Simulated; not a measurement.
Input file:

```yaml
crystal:
  periodic: [false, false, false]
  atoms:
    - {symbol: Ge, position_ang: [0.000000, 0.002433, 0.686247]}
    - {symbol: Al, position_ang: [0.000000, 0.002559, -1.792466]}
    - {symbol: H, position_ang: [0.000000, 1.410559, 1.311181]}
    - {symbol: H, position_ang: [1.232737, -0.737217, 1.247318]}
    - {symbol: H, position_ang: [-1.232737, -0.737217, 1.247318]}
    - {symbol: H, position_ang: [0.000000, 1.359709, -2.616495]}
    - {symbol: H, position_ang: [0.000000, -1.539639, -2.663136]}
basis:
  gaussian: {orbitals: cc-pVDZ, fitting: {mean_field: def2-universal-jkfit}}
magnetization: {spin_polarized: false}
correlation: {method: ccsd, electrons: outside_noble_gas, diis_vectors: 12}
accuracy: high
output: {forces: true}
```

```sh
$ dft run in.yaml --threads 1 --pin off --events-out ev --progress --plain --max-ram 2393MiB
```

Output:

```
484 factors; integrals over basis functions are off by at most 4.5e-1 eV
mean field evaluation 1: about -63133.1698 eV, gradient 1.1e1 eV
mean field evaluation 2: about -63133.9266 eV, gradient 3.1e0 eV
mean field evaluation 4: about -63133.9982 eV, gradient 1.2e-1 eV
mean field evaluation 8: about -63133.9261 eV, gradient 3.1e0 eV
mean field -63133.99829952 eV, -2320.1316437465 hartree, gradient 1.2e-8 eV, S^2 0.000000; 0 other end points of the search recorded, 0 dependent functions left out
19 core orbitals not correlated: weight in the atoms' cores, before any rotation towards them, 0.999 or more for the frozen orbitals, at most 0.000 for the correlated occupied ones
reference -63133.99829952 eV, -2320.1316437465 hartree; 6, 6 occupied and 45, 45 virtual orbitals, 484 factors
second order -4.59873858 eV of doubles, -0.00000000 eV of singles
cycle   1  -5.49329744 eV  change   -8.9e-1 eV  update   7.4e-2
cycle   2  -5.82951961 eV  change   -3.4e-1 eV  update   2.6e-2
cycle   3  -5.83971661 eV  change   -1.0e-2 eV  update   6.3e-3
cycle   4  -5.83808386 eV  change    1.6e-3 eV  update   2.1e-3
cycle   5  -5.83771904 eV  change    3.6e-4 eV  update   6.8e-4
cycle   6  -5.83756897 eV  change    1.5e-4 eV  update   2.1e-4
cycle   7  -5.83754805 eV  change    2.1e-5 eV  update   6.7e-5
cycle   8  -5.83757454 eV  change   -2.6e-5 eV  update   2.0e-5
cycle   9  -5.83757447 eV  change    6.7e-8 eV  update   6.5e-6
cycle  10  -5.83757126 eV  change    3.2e-6 eV  update   1.8e-6
cycle  11  -5.83757191 eV  change   -6.4e-7 eV  update   5.1e-7
cycle  12  -5.83757221 eV  change   -3.1e-7 eV  update   1.8e-7
cycle  13  -5.83757210 eV  change    1.1e-7 eV  update   6.1e-8
cycle  14  -5.83757205 eV  change    4.9e-8 eV  update   3.2e-8
cycle  15  -5.83757206 eV  change   -1.6e-9 eV  update   2.1e-8
cycle  16  -5.83757200 eV  change    5.1e-8 eV  update   8.1e-8
cycle  17  -5.83757199 eV  change    1.5e-8 eV  update   2.2e-8
cycle  18  -5.83757199 eV  change    3.2e-9 eV  update   5.8e-9
cycle  19  -5.83757199 eV  change  -3.5e-10 eV  update   1.8e-9
cycle  20  -5.83757199 eV  change  -3.7e-10 eV  update  5.7e-10
the calculation of the forces begins
Total energy: -63139.83587151 eV, -2320.3461705602 hartree
Atom 0 at     0.000000     0.002433     0.686247 Å, force    -0.000000    -0.046664     0.190370 eV/Å
Atom 1 at     0.000000     0.002559    -1.792466 Å, force     0.000000    -1.421863    -1.059080 eV/Å
Atom 2 at     0.000000     1.410559     1.311181 Å, force     0.000000     0.134187     0.027770 eV/Å
Atom 3 at     1.232737    -0.737217     1.247318 Å, force     0.113485    -0.062303     0.036625 eV/Å
Atom 4 at    -1.232737    -0.737217     1.247318 Å, force    -0.113485    -0.062303     0.036625 eV/Å
Atom 5 at     0.000000     1.359709    -2.616495 Å, force     0.000000    -0.020905    -0.051794 eV/Å
Atom 6 at     0.000000    -1.539639    -2.663136 Å, force     0.000000     1.479852     0.819485 eV/Å
Dipole moment:     0.000000     0.070898    -0.052832 e Å
```

Forces (eV/Å):
```
Ge   0.000 -0.047  0.190
Al   0.000 -1.422 -1.059
H    0.000  0.134  0.028
H    0.113 -0.062  0.037
H   -0.113 -0.062  0.037
H    0.000 -0.021 -0.052
H    0.000  1.480  0.819
```

Ran on 1 thread of Arm Neoverse V2, shared host: 2.7 s wall, 0.14 GiB peak host memory.
